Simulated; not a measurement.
Molecule: CHO, charge 0, multiplicity 2. It need not be the lowest isomer of its formula. SMILES: [CH-]=[O+]
Structure (B3LYP-D3(BJ)/def2-TZVP minimum search):
```xyz
3

C     -0.0184    -0.0146    -0.5854
O      0.1390     0.0411     0.5745
H     -1.0012    -0.2411    -1.0837
```
Charge 0, spin multiplicity 2.

Property: atomisation energy (electronic, to ground-state atoms), in kJ/mol. Valence correlation only, unless marked. Open shells are spin-unrestricted. Spin-orbit coupling is left out. No relativistic terms. The coupled-cluster limit lacks core correlation, which all-electron functionals hold. CBS marks a two-point X^-3 extrapolation of the correlation energy; Hartree-Fock from the larger set.

```json
[
 {"level": "PBE-D4/def2-TZVPD", "program": "unnamed code + dftd4", "atomisation energy (kJ/mol)": "1234.8"}
]
```

Q: What does CCSD(T)/CBS(aug-cc-pVTZ,aug-cc-pVQZ) give?

A: 1163.7 kJ/mol, so PBE-D4/def2-TZVPD differs from it by 71.1 kJ/mol.
